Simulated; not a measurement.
`CSC1(F)CO1` + `COCS` → `COCSC` + `FC1(S)CO1`  (substitution at a C–S bond)

Isolated molecules relaxed with PBE0-D4/def2-TZVP; ΔE leaves out vibrations. CCSD(T)/CBS adds triple-zeta CCSD(T) − MP2 to the extrapolated MP2 energy (def2 sets, frozen cores). This one scheme is used for every species. Functionals use def2-TZVPP. One conformer a species, not always the lowest.

```
             level  ΔE (kJ/mol)
           PBE0-D4          3.1
            B2PLYP          3.8
    MP2/def2-TZVPP          3.1
   CCSD/def2-TZVPP          3.4
CCSD(T)/def2-TZVPP          3.3
    MP2/def2-QZVPP          3.4
      HF/CBS(def2)          5.1
     MP2/CBS(def2)          3.6
```

(1) What does CCSD(T)/CBS give? (Best estimate.)

Largest T1 diagnostic among the species: 0.012.

Answers

(1) The calculation gave: +3.8 kJ/mol. The listed levels differ from it by -0.7, 0.0, -0.7, -0.4, -0.5, -0.4, 1.3, -0.2 kJ/mol.

CCSD(T)/CBS has its own doubt, a few kJ/mol and more with outer-core shells, so smaller differences from it don't rank the levels.

Wall times of runs on species here: CCSD(T)/def2-TZVPP single point (4 runs), 7 s to 5.2 min each. They ran on 2 to 4 threads of various AMD EPYC and Arm Neoverse processors, plus one NVIDIA H100 GPU for one of the runs. Shared hosts and GPUs; development build.
